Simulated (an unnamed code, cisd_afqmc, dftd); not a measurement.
System: CH4O, charge 0, singlet. CH4O (methanol, SMILES CO).
B3LYP-D3(BJ)/def2-TZVP minimum from the unnamed code:
```xyz
6

C     -0.0525     0.6636    -0.0008
O     -0.0399    -0.7570     0.0018
H     -1.0978     0.9691     0.0075
H      0.8740    -1.0577    -0.0054
H      0.4365     1.0833     0.8854
H      0.4213     1.0799    -0.8968
```

Wanted: enthalpy of formation at 298 K (by atomisation, with harmonic B3LYP-D3(BJ) thermal terms and the atoms' measured values of the G2/97 table; no spin-orbit terms), in kcal/mol. Open shells are spin-unrestricted; no spin-orbit coupling. Correlated methods leave the cores frozen. Rows without X2C or -DK are non-relativistic. AFQMC is phaseless with a CISD trial state; ± is one standard error, without the phaseless bias. Outlying blocks are dropped, and bars are widened where a walk drifts. Over all cases where full CI ran beside it in this data, AFQMC minus full CI had a median of +0.1 mEh and passed +0.4 mEh in a tenth of the cases. CBS(X,Y): correlation extrapolated as X^-3, Hartree-Fock from the larger set (Q,5: extrapolated as (X+1)exp(-9√X)). A bracket is a step between two methods taken in the basis named. Functionals run without relativity, which enters their misses. Double hybrids freeze cores in their MP2 part. 'core' is core correlation in cc-pwCVTZ, 'X2C' scalar relativity in cc-pVTZ-DK, both at CCSD(T). For partners of very few electrons the exact lower level stands in for a higher one.

Measured: -48.0 kcal/mol, -200.7 kJ/mol (Active Thermochemical Tables 1.112 (ions: stationary electron), as tabulated in the package chemicals); atomic spin-orbit terms, which the calculations lack, would raise the computed values.

```tsv
level	program	enthalpy of formation at 298 K (kcal/mol)	error against that value
HF/cc-pVDZ	unnamed code	105.2	153.2
r2SCAN-D4/def2-TZVPD	unnamed code + dftd4	-45.5	2.5
B3LYP/def2-TZVPD	unnamed code	-45.3	2.7
B2PLYP-D3(BJ)/def2-TZVPD	unnamed code + dftd3	-41.3	6.7
CCSDT(Q)/cc-pVDZ	unnamed code	-7.8	40.2
AFQMC/CISD/cc-pVTZ	cisd_afqmc	-35.3 ± 0.2	12.7
CCSD(T)/CBS(cc-pVQZ,cc-pV5Z) + [AFQMC/CISD - CCSD(T)]/cc-pVDZ + core + X2C	unnamed code + cisd_afqmc	-48.9 ± 0.2	-0.9
CCSD(T)/CBS(cc-pVQZ,cc-pV5Z) + [CCSDT(Q) - CCSD(T)]/cc-pVTZ + core + X2C	unnamed code	-48.4	-0.4
```
